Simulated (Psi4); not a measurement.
# CH4BN (SMILES [BH3-][N+]#C) at B3LYP/aug-cc-pVDZ (sweep point 5)

What is the vertical ionisation energy of CH4BN at B3LYP/aug-cc-pVDZ (sweep point 5)? The job is set up through a Python script.

The calculation is run with Psi4 1.11.

4 further runs of the same task are left out: 4 set aside as unsound or not needed.

## Step 1: The molecule

The species is CH4BN (7 atoms), meant as a singlet with charge 0. SMILES: `[BH3-][N+]#C`. Geometry: relaxed at GFN2-xTB.

Bond lengths: B1–N2 1.446 Å, N2–C3 1.149 Å, B1–H4 1.191 Å, B1–H5 1.191 Å, B1–H6 1.191 Å, C3–H7 1.052 Å. Angles: B1–N2–C3 179.8°, N2–B1–H4 105.9°, N2–B1–H5 105.9°, N2–B1–H6 105.8°, N2–C3–H7 179.8°, H4–B1–H5 112.8°, H4–B1–H6 112.8°, H5–B1–H6 112.8°.

## Step 2: The energy at B3LYP/aug-cc-pVDZ (sweep point 5)

Input file calc.py:

```python
import psi4

psi4.set_memory('1600 MB')
psi4.set_num_threads(1)
psi4.core.set_output_file('run.log', False)

m = psi4.geometry("""
0 1
B     -0.679270     0.619350    -0.271430
N      0.343100    -0.317340     0.137940
C      1.158210    -1.058740     0.463380
H     -1.600190    -0.041380    -0.638300
H     -0.196850     1.266380    -1.147890
H     -0.931780     1.266950     0.696120
H      1.906790    -1.735220     0.760180
symmetry c1
""")

options = {'basis': 'aug-cc-pVDZ', 'reference': 'rks', 'puream': True, 'scf_type': 'pk', 'dft_radial_points': 99, 'dft_spherical_points': 590, 'd_convergence': 1e-06, 'e_convergence': 1e-06}
psi4.set_options(options)

E = psi4.energy("b3lyp")
print(f'b3lyp energy: {E:.10f} Eh')
```

The run is started by

```bash
$ python calc.py
```

run.log:

```text
[...]
  Running in c1 symmetry.
[...]
  Nuclear repulsion =   59.851435501977981
[...]
  Multiplicity = 1
[...]
  Nalpha       = 11
  Nbeta        = 11
[...]
    Number of basis functions: 105
[...]
   @RKS iter   1:  -119.72556972201657   -3.41338e-01   7.50589e-03 ADIIS/DIIS
[...]
   @RKS iter   9:  -120.07614642622427   -1.35454e-08   3.05056e-07 DIIS
[...]
    Orbital Energies [Eh]
    ---------------------
    Doubly Occupied:
       1A    -14.436049     2A    -10.297946     3A     -6.687664
       4A     -1.005406     5A     -0.683999     6A     -0.616681
       7A     -0.449577     8A     -0.449552     9A     -0.399442
      10A     -0.291546    11A     -0.291505
[...]
  @RKS Final Energy:  -120.07614642622427
   => Energetics <=
    Nuclear Repulsion Energy =             59.8514355019779813
    One-Electron Energy =                -278.2424988322699164
    Two-Electron Energy =                 112.7576850098330823
    DFT Exchange-Correlation Energy =     -14.4427681057654222
    Empirical Dispersion Energy =           0.0000000000000000
    VV10 Nonlocal Energy =                  0.0000000000000000
    Total Energy =                       -120.0761464262242697
[...]
 Multipole Moments:
 ------------------------------------------------------------------------------------
     Multipole            Electronic (a.u.)      Nuclear  (a.u.)        Total (a.u.)
 ------------------------------------------------------------------------------------
 L = 1.  Multiply by 2.5417464519 to convert [e a0] to [Debye]
 Dipole X            :          2.3106105           -0.8313729            1.4792376
 Dipole Y            :         -2.1185572            0.7708137           -1.3477435
 Dipole Z            :          0.9248669           -0.3347067            0.5901602
 Magnitude           :                                                    2.0863474
[...]
```

Standard output:

```text
b3lyp energy: -120.0761464262 Eh
```

Run time: 20 s. Hardware: 1 thread of Intel Xeon Platinum 8488C (Sapphire Rapids), shared host; peak memory 0.66 GiB.

## Step 3: The doublet cation at the same level

Input file ch4bn.py:

```python
import psi4

psi4.set_memory('1600 MB')
psi4.set_num_threads(1)
psi4.core.set_output_file('run.log', False)

mol = psi4.geometry("""
1 2
B     -0.679270     0.619350    -0.271430
N      0.343100    -0.317340     0.137940
C      1.158210    -1.058740     0.463380
H     -1.600190    -0.041380    -0.638300
H     -0.196850     1.266380    -1.147890
H     -0.931780     1.266950     0.696120
H      1.906790    -1.735220     0.760180
units angstrom
symmetry c1
""")

psi4.set_options({
    'basis': 'aug-cc-pVDZ',
    'reference': 'uks',
    'puream': True,
    'scf_type': 'pk',
    'dft_radial_points': 99,
    'dft_spherical_points': 590,
    'd_convergence': 1e-06,
    'e_convergence': 1e-06,
    'maxiter': 100,
})

energy_value, wavefunction = psi4.energy("b3lyp", molecule=mol, return_wfn=True)
print('E =', round(energy_value, 9))
for k, v in sorted(psi4.core.scalar_variables().items()):
    print(f'{k:45s} {v:18.10f}')
```

The run is started by

```bash
$ python ch4bn.py
```

run.log:

```text
[...]
  Running in c1 symmetry.
[...]
  Nuclear repulsion =   59.851435501977981
[...]
  Multiplicity = 2
[...]
  Nalpha       = 11
  Nbeta        = 10
[...]
    Number of basis functions: 105
[...]
   @UKS iter   1:  -119.50049286275477   -1.16261e-01   5.71106e-03 ADIIS/DIIS
[...]
   @UKS iter  20:  -119.68556746822443   -1.82522e-07   2.99466e-07 DIIS
[...]
   @S^2 Observed:                7.586879720E-01
[...]
    Orbital Energies [Eh]
    ---------------------
    Alpha Occupied:
       1A    -14.676332     2A    -10.564007     3A     -7.001733
       4A     -1.256172     5A     -0.942449     6A     -0.857698
       7A     -0.713239     8A     -0.712760     9A     -0.689687
      10A     -0.615820    11A     -0.560146
    Alpha Virtual:
      12A     -0.288266    13A     -0.277928    14A     -0.167958
      15A     -0.157781    16A     -0.114382    17A     -0.110573
      18A     -0.108285    19A     -0.092585    20A     -0.087712
      21A     -0.079352    22A     -0.069674    23A     -0.069198
      24A     -0.034876    25A     -0.027137    26A     -0.011391
[...]
  @UKS Final Energy:  -119.68556746822443
   => Energetics <=
    Nuclear Repulsion Energy =             59.8514355019779813
    One-Electron Energy =                -272.4071140701001923
    Two-Electron Energy =                 107.0556884950268710
    DFT Exchange-Correlation Energy =     -14.1855773951290960
    Empirical Dispersion Energy =           0.0000000000000000
    VV10 Nonlocal Energy =                  0.0000000000000000
    Total Energy =                       -119.6855674682244342
[...]
 Multipole Moments:
 ------------------------------------------------------------------------------------
     Multipole            Electronic (a.u.)      Nuclear  (a.u.)        Total (a.u.)
 ------------------------------------------------------------------------------------
 L = 1.  Multiply by 2.5417464519 to convert [e a0] to [Debye]
 Dipole X            :          1.3274871           -0.8313729            0.4961143
 Dipole Y            :         -1.3259084            0.7708137           -0.5550947
 Dipole Z            :          0.2538397           -0.3347067           -0.0808670
 Magnitude           :                                                    0.7488651
[...]
```

Standard output:

```text
E = -119.685567468
CURRENT ENERGY                                   -119.6855674682
CURRENT REFERENCE ENERGY                         -119.6855674682
DD SOLVATION ENERGY                                 0.0000000000
DFT FUNCTIONAL TOTAL ENERGY                      -119.6855674682
DFT TOTAL ENERGY                                 -119.6855674682
DFT VV10 ENERGY                                     0.0000000000
DFT XC ENERGY                                     -14.1855773951
GRID ELECTRONS ALPHA                               11.0000002005
GRID ELECTRONS BETA                                10.0000001838
GRID ELECTRONS TOTAL                               21.0000003844
NUCLEAR REPULSION ENERGY                           59.8514355020
ONE-ELECTRON ENERGY                              -272.4071140701
PCM POLARIZATION ENERGY                             0.0000000000
PE ENERGY                                           0.0000000000
SCF ITERATION ENERGY                             -119.6855674682
SCF ITERATIONS                                     20.0000000000
SCF TOTAL ENERGY                                 -119.6855674682
TWO-ELECTRON ENERGY                               107.0556884950
XC GRID RADIAL POINTS                              99.0000000000
XC GRID SPHERICAL POINTS                          590.0000000000
XC GRID TOTAL POINTS                           393252.0000000000
```

Run time: 53 s. Hardware: 1 thread of Intel Xeon Platinum 8488C (Sapphire Rapids), shared host; peak memory 0.67 GiB.

## Step 4: Outcome

Level: B3LYP/aug-cc-pVDZ (sweep point 5).

| quantity | value |
| --- | --- |
| singlet CH4BN: total energy | -120.07615 Eh |
| singlet CH4BN: dipole moment | 5.30 D |
| singlet CH4BN: HOMO energy | -7.93 eV |
| singlet CH4BN: LUMO energy | -1.44 eV |
| singlet CH4BN: HOMO–LUMO gap | 6.49 eV |
| doublet cation: total energy | -119.68557 Eh |
| doublet cation: HOMO energy (highest over α and β) | -14.94 eV |
| doublet cation: LUMO energy (lowest over α and β) | -13.34 eV |
| doublet cation: ⟨S²⟩ | 0.759 |
| vertical ionisation energy (to the doublet cation) | 10.628 eV |

**Reading.** The vertical ionisation energy comes to 10.63 eV (1025 kJ/mol). The negative HOMO energy of the first species, 7.93 eV, lies 2.70 eV below that difference.
